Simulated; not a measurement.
# LiSiH2 radical: an energy map over bond length Li1–Si2 and angle H3–Si2–Li1

Aim: map the energy of H2LiSi, SMILES [Li][SiH2], spin multiplicity 2 over two coordinates, and find its wells, ridges and stiffness.

The runs use an electronic-structure code; UKS PBE0-D4/def2-TZVP.

### Step 1. Where the work starts

SMILES `[Li][SiH2]`, 4 atoms, charge 0, spin multiplicity 2.

Atoms are counted from 1 here; the program's logs count them from 0.

Bond lengths: Li1–Si2 2.372 Å, Si2–H3 1.522 Å, Si2–H4 1.522 Å. Angles: Li1–Si2–H3 128.8°, Li1–Si2–H4 129.3°, H3–Si2–H4 101.9°.

Geometry (Å):

| atom | x (Å) | y (Å) | z (Å) |
| --- | --- | --- | --- |
| Li1 | -2.1828 | 0.5173 | -0.2653 |
| Si2 | 0.1097 | -0.0246 | 0.0156 |
| H3 | 0.8473 | -1.2924 | -0.3918 |
| H4 | 1.2258 | 0.7997 | 0.6415 |

### Step 3. The grid

First coordinate, bond length Li1–Si2: 15 values from 1.990 to 3.080 Å. Second coordinate, angle H3–Si2–Li1: 15 values from 93.9 to 163.9 °.

Nothing else is relaxed (all other coordinates rigid). Energies count from the relaxed molecule at the same level. Points are written as (first, second).

(The set-up runs are not shown.)

### Step 4. Grid point (2.068 Å, 123.9°)

Contents of input.yaml:

```yaml
crystal:
  periodic: [false, false, false]
  atoms:
    - { symbol: Li, position_ang: [-2.173451, 0.517107, -0.263055] }
    - { symbol: Si, position_ang: [-0.175548, 0.041585, -0.020387] }
    - { symbol: H, position_ang: [0.438246, -1.255811, -0.468891] }
    - { symbol: H, position_ang: [0.922994, 0.860052, 0.599571] }
magnetization:
  spin_polarized: true
  initial_magnetization: 1
basis:
  gaussian: { orbitals: def2-TZVP }
hamiltonian:
  xc: pbe0
  dispersion: d4
output:
  forces: true
```

Run with:

```console
dft run input.yaml --threads 1 --pin off --max-ram 2560MiB --backend cpu --events-out ev --progress --plain --runs-dir out
```

Further runs follow: all other points of the grid.

**Question.** What will these runs give? Wanted: lowest point; highest computed point; largest force on an atom; dipole moment.

The runs gave:

| quantity | value |
| --- | --- |
| lowest point | (2.379 Å, 128.9°), 0.00 eV |
| highest computed point | (3.080 Å, 163.9°), 1.47 eV above the lowest |
| largest force on an atom (eV/Å) | 0.05 at (2.379 Å, 128.9°) to 4.13 at (1.990 Å, 153.9°); 0.05 at the lowest point |
| dipole moment (D) | 4.83 at (1.990 Å, 93.9°) to 10.22 at (3.080 Å, 163.9°); 6.81 at the lowest point |
| time for the whole task | 7.4 min on 1 thread, shared host |

What this shows: The lowest computed point is at (2.379 Å, 128.9°), 0.00 eV from the relaxed molecule at the same level. The grid is coarse, so the true minimum lies between grid points and may sit elsewhere than the lowest one. It is the only kind of minimum in the scanned range. The highest computed point, (3.080 Å, 163.9°), lies 1.47 eV above the lowest. Round the minimum the two coordinates are nearly uncoupled.

Hardware used for the timed run behind this: one thread of Arm Neoverse V1. The machine was shared, and the program was a development build.
